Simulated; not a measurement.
C3H5NO can be A, `NCC=C=O`, or B, `CC(O)C#N`.

Computed with an electronic-structure code on PBE0-D4/def2-TZVP structures; ΔE is electronic, products minus reactants. CCSD(T)/CBS adds triple-zeta CCSD(T) − MP2 to the extrapolated MP2 energy (def2 sets, frozen cores). Functionals use def2-TZVPP. B3LYP here is the variant with VWN-RPA as its local correlation; programs differ in this. Each species was taken in one conformer, which may not be the lowest.

Task: Which is lower in electronic energy at CCSD(T)/CBS, and by how much? (Estimate.)

Result: Computed: B, by 65.5 kJ/mol.

Task: Give E(B) − E(A) in kJ/mol with HF/def2-TZVPP, CCSD/def2-TZVPP, ωB97M-V, B3LYP-D4, r2SCAN-D4, CCSD(T)/def2-SVP, MP2/def2-TZVPP. (An estimate is asked.)

Result: Computed: HF/def2-TZVPP -70.9, CCSD/def2-TZVPP -72.3, ωB97M-V -53.7, B3LYP-D4 -43.8, r2SCAN-D4 -37.4, CCSD(T)/def2-SVP -70.9, MP2/def2-TZVPP -70.7. None reverses the order clearly.

Task: Does the order hold for the free energy at 298.15 K (harmonic terms from PBE0-D4)? (Estimate.)

Result: The calculation gave: Yes: G(B) − G(A) = -63.7 kJ/mol, for one conformer each.

Largest T1 diagnostic: 0.014.

At CCSD(T), def2-SVP lies −5.4 kJ/mol from the extrapolated value and def2-TZVPP −3.8 kJ/mol. From BLYP to BHLYP (50 % exact exchange), in def2-TZVPP and without D4, E(B) − E(A) moves by −16.3 kJ/mol.

Wall times of runs on species here (10 atoms): PBE0-D4/def2-TZVPP single point (2 runs), 3.4 to 3.5 s each; CCSD(T)/def2-SVP single point (2 runs), 6.5 to 7 s each; wB97M-V/def2-TZVPP single point (2 runs), 14 s each; CCSD(T)/def2-TZVPP single point (2 runs), 2.7 to 3.1 min each. They ran on 2 threads of Arm Neoverse V1 or Arm Neoverse V2. The hosts were shared, so the times are rough. The program was a development build.
